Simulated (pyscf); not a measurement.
Optimised with ωB97X-D3(BJ)/def2-SVP in PySCF.

Question: For the elementary gas-phase step difluorosilylene (F–Si:–F) [singlet] + F–SiH(F)–F → silicon tetrafluoride (F–Si(F)(F)–F) + F–SiH: [singlet] (singlet surface; F–Si, H–Si broken, F–Si, H–Si formed), what barrier and reaction energy does M06-2X/def2-TZVP give, measured from the separated reactants?

Answer: ΔE‡ = 23.0 kcal/mol, ΔE = +16.2 kcal/mol. ωB97M-D3(BJ)/def2-TZVP gives 23.8 kcal/mol and +18.0 kcal/mol. Zero-point energy shifts the barrier by +1.4 kcal/mol. It is a four-centre exchange, with an imaginary mode of 98i cm⁻¹. On the product side the descent ends in an adduct with a F–Si, H–Si contact, 0.5 kcal/mol over the separated products and 2.9 kcal/mol under the saddle at ωB97X-D3(BJ)/def2-TZVP; in def2-SVP, which gave its geometry, it lies below the separated products, so its binding hangs on the basis. What is counted as broken (F–Si, H–Si) persists as a longer contact in the product adduct; parting that adduct is a step of its own. At ωB97X-D3(BJ)/def2-TZVP the barrier from the zero used here is 20.9 kcal/mol. One saddle was located; it need not be the lowest between these sides.
